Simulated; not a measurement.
Input (CAM-B3LYP/def2-TZVPD):

Input:
```yaml
crystal:
  periodic: [false, false, false]
  atoms:
    - {symbol: C, position_ang: [-0.01841796, -0.01463781, -0.58537806]}
    - {symbol: O, position_ang: [0.13896265, 0.04111335, 0.57449014]}
    - {symbol: H, position_ang: [-1.00119339, -0.24107996, -1.08365280]}
basis:
  gaussian:
    orbitals: def2-TZVPD
hamiltonian:
  xc: {name: CAM-B3LYP}
magnetization: {spin_polarized: true, initial_magnetization: 1}
output: {forces: true}
```

Output:

```
Functional definition: CAM-B3LYP
integrals: 0.01 GiB planned
409 factors; their error is unknown
integrals: 0.04 GiB planned
150 factors; integrals over basis functions are off by at most 1.0e-4 eV
mean field: 0.23 GiB planned
mean field evaluation 1: about -3096.0398 eV, gradient 2.6e1 eV
mean field evaluation 2: about -3092.7151 eV, gradient 4.1e1 eV
mean field evaluation 4: about -3098.2072 eV, gradient 8.4e-1 eV
mean field evaluation 8: about -3098.2143 eV, gradient 1.9e-1 eV
mean field evaluation 16: about -3098.2145 eV, gradient 5.9e-5 eV
mean field -3098.21454525 eV, -113.8572844926 hartree, gradient 5.9e-5 eV, S^2 0.753971; 0 other end points of the search recorded, 0 dependent functions left out
the calculation of the forces begins
reference -3098.21464170 eV, -113.8572880373 hartree; 8, 7 occupied and 78, 79 virtual orbitals, 409 factors
Total energy: -3098.21464170 eV, -113.8572880373 hartree
Atom 0 at    -0.018418    -0.014638    -0.585378 Å, force    -0.032722     0.000575     0.433132 eV/Å
Atom 1 at     0.138963     0.041113     0.574490 Å, force    -0.057124    -0.021133    -0.470721 eV/Å
Atom 2 at    -1.001193    -0.241080    -1.083653 Å, force     0.089845     0.020558     0.037590 eV/Å
Dipole moment:    -0.240379    -0.057865    -0.259290 e Å
```

It need not be the lowest isomer of its formula.
